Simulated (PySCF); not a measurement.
Stepwise substitution at one centre (B Cl-CH3). All species are isolated molecules in the gas phase. Strings in code marks are SMILES.

Level of theory: B3LYP-D3(BJ)/def2-TZVP // PBE0-D4/def2-TZVP in PySCF 2.14.0. B3LYP has the VWN-RPA correlation part, as in Gaussian. Delta-SCF ions had no search for a lower state. Excitations are Tamm–Dancoff values on a coarser integration grid. The basis has no diffuse functions, so Rydberg states are missing or too high.

| species | S1–T1 gap (TDA) (eV) | S1 oscillator strength | vertical ionisation energy (Delta-SCF) (eV) |
|---|---|---|---|
| 0 of 3 Cl replaced by CH3 | 0.18 | 0.000 | 11.19 |
| 1 of 3 Cl replaced by CH3 (`CB(Cl)Cl`) | 0.19 | 0.000 | [?] |
| 2 of 3 Cl replaced by CH3 (`ClB(C)C`) | [?] | 0.000 | 10.50 |
| 3 of 3 Cl replaced by CH3 (`CB(C)C`) | 0.52 | 0.000 | [?] |

Some entries are withheld; supply them.


- 1 of 3 Cl replaced by CH3 (`CB(Cl)Cl`), vertical ionisation energy (Delta-SCF) (eV): 11.18
- 2 of 3 Cl replaced by CH3 (`ClB(C)C`), S1–T1 gap (TDA) (eV): 0.32
- 3 of 3 Cl replaced by CH3 (`CB(C)C`), vertical ionisation energy (Delta-SCF) (eV): 10.63
